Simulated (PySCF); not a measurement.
**Electronic absorption of fumaronitrile**

Fumaronitrile, C4H2N2.
InChI=1S/C4H2N2/c5-3-1-2-4-6/h1-2H/b2-1+

Method used: TDDFT B3LYP/def2-SVPD, vertical, gas phase, core orbitals frozen in the response (PySCF). Isolated species at its GFN2-xTB geometry, gas phase.

Problem. List the vertical singlet excitations with oscillator strengths and describe the spectrum.

Solution. 

| state | E (eV) | ν̃ (cm⁻¹) | f | \|μ\| (D) | symmetry | main configurations (H = HOMO, L = LUMO) |
| --- | --- | --- | --- | --- | --- | --- |
| S1 | 5.40 | 43550 | 0.512 | 5.00 | Bu | H→L (93%) |
| S2 | 5.46 | 44020 | 0.0000 | 0.00 | – | H-1→L (99%) |
| S3 | 5.67 | 45700 | 0.0002 | 0.09 | – | H-2→L (98%) |
| S4 | 6.37 | 51380 | 0.0000 | 0.00 | – | H-3→L (99%) |
| S5 | 6.51 | 52550 | 0.011 | 0.66 | Au | H-4→L (99%) |
| S6 | 6.71 | 54140 | 0.0000 | 0.00 | – | H-5→L (90%) |
| S7 | 6.94 | 55960 | 0.0003 | 0.10 | – | H→L+1 (94%) |
| S8 | 7.11 | 57320 | 0.0000 | 0.00 | – | H→L+2 (95%) |

Triplets, Tamm–Dancoff:

```csv
state,E (eV),λ (nm),"main configurations (H = HOMO, L = LUMO)"
T1,3.12,398.0,H→L (97%)
T2,5.20,238.6,H-1→L (96%)
T3,5.38,230.4,H-2→L (94%)
```

The lowest singlet lies at 5.40 eV (230 nm, ultraviolet) and is strong; its leading configuration is HOMO→LUMO (93%). The lowest level is also the most intense of those listed (f = 0.512). Löwdin shares by element: HOMO carbon 39% or more, nitrogen 36% (atoms not listed hold the other 25%); LUMO carbon 50% or more, nitrogen 26% (atoms not listed hold the other 25%). The oscillator strengths of these states sum to 0.523; summed over the whole spectrum of an exact calculation they would give the number of electrons, 40 (Thomas–Reiche–Kuhn). Weighted by f, the mean energy of these states is 5.42 eV. The listed states span 1.71 eV, and the widest gap between neighbours is 0.70 eV (S3 to S4). Symmetry labels in C2h follow from the direction of the transition dipole and are given only for states with f of 0.002 or more. Singlets were solved by full linear response, triplets in the Tamm–Dancoff approximation.

Timing: the TDDFT B3LYP/def2-SVPD run behind this (8 atoms in its input) took 11 s on one thread (processor not recorded).
